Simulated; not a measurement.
## CsTlCl3: from a trial structure to a relaxed crystal

All numbers below come from DFT PBE, scalar-relativistic, plane waves, PAW. Cutoff 420 eV, Γ-centred k mesh, Gaussian smearing, no spin polarisation in the final step.

CsTlCl3 was placed on the sites of a reported LaSi3Ir cell (I4mm, No. 107), with Cs in place of La, Tl in place of Ir, Cl in place of Si, at a guessed volume.

```
CELL_PARAMETERS angstrom
-2.66951 2.66951 6.13400
2.66951 -2.66951 6.13400
2.66951 2.66951 -6.13400
ATOMIC_POSITIONS crystal
Cs 0.00000 0.00000 0.00000
Tl 0.65530 0.65530 0.00000
Cl 0.76150 0.26150 0.50000
Cl 0.26150 0.76150 0.50000
Cl 0.41120 0.41120 0.00000
```

Cell and atoms relax at zero pressure; the relaxation can't lower the symmetry of the start. After a coarse first stage the cell is made exact in the group found at 0.06 Å.

The zero of energy is the elements' standard structures at the same level (Cl₂ as a molecule); no fitted shifts are applied.

Problem. Describe the relaxed structure.

Solution. It keeps I4mm (No. 107), but not the shape of the type it started on. Conventional cell: a = 5.472 Å, c = 14.975 Å. Around Cs lie 8 Cl at 3.70–3.90 Å and 4 Tl at 4.45 Å; around Tl lie 5 Cl at 2.67–2.75 Å; Cl on Wyckoff site b (2 atoms of the primitive cell) is coordinated by 2 Tl at 2.75 Å; Cl on Wyckoff site a (1 atom of the primitive cell) has 1 Tl at 2.67 Å.

Space group I4mm (No. 107). a = 5.472 Å, b = 5.472 Å, c = 14.975 Å, α = 90.00°, β = 90.00°, γ = 90.00°
```tsv
atom	site	symmetry	x	y	z
Cs	2a	4mm	0.0000	0.0000	0.0287
Tl	2a	4mm	0.5000	0.5000	0.1749
Cl	4b	2mm.	0.0000	0.5000	0.1947
Cl	2a	4mm	0.0000	0.0000	0.4966
```

Problem. What are its volume, energy, density and gap?

Solution. The volume per atom is 44.84 Å³ and the density is 3.29 g/cm³. The energy over the elements is -1.27 eV/atom and the gap on the 10×10×10 mesh is 0 eV (a metal).

The final run used a 10×10×10 mesh on its 5-atom cell and 0.10 eV smearing. The k mesh leaves about 4 meV/atom of noise in metals. Spin–orbit coupling is left out. A structure relaxed within its symmetry needn't be a true minimum.

Cost: 4 runs of about 13 core-minutes in all, on Arm Neoverse V1 (shared hosts).